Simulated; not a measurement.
Job for the program: R-wB97M-V/def2-TZVPPD on CHN (SMILES C#N) with ghost functions. Files ending in .json are basis or fitting sets from the Basis Set Exchange.

Input:
```yaml
crystal:
  periodic: [false, false, false]
  atoms:
    - {symbol: C, position_ang: [-0.21763107, -0.26152647, 2.97426169]}
    - {symbol: N, position_ang: [-0.26656735, -0.34829634, 4.11699765]}
    - {symbol: H, position_ang: [-0.17157858, -0.18329102, 1.90091227]}
basis:
  gaussian:
    orbitals: def2-TZVPPD.json
    ghost_atoms:
      - {symbol: O, position_ang: [-0.08341499, -0.07770817, -0.10327484]}
      - {symbol: H, position_ang: [0.70905031, -0.23245263, -0.62766798]}
      - {symbol: H, position_ang: [-0.82821435, -0.23088250, -0.69383275]}
hamiltonian:
  xc: {name: wB97M-V}
scf: {lower_state_search: off}
```

The head of its log:

```
WARN dft: RAYON_NUM_THREADS=1 ignored (pool sized by the plan → 1); use --threads N
Functional definition: wB97M-V
these checks for a lower state are left out or cut short: stability, starts, cluster_reference, orbital_swaps, neighbouring_geometries, increment
integrals: 0.06 GiB planned
698 factors; their error is unknown
integrals: 0.10 GiB planned
215 factors; integrals over basis functions are off by at most 7.3e-5 eV
mean field: 0.63 GiB planned
mean field evaluation 1: about -2539.6802 eV, gradient 3.7e1 eV
mean field evaluation 2: about -2538.2371 eV, gradient 4.6e1 eV
```

Question: What total energy does the run end on?

Answer: -93.4330 hartree.
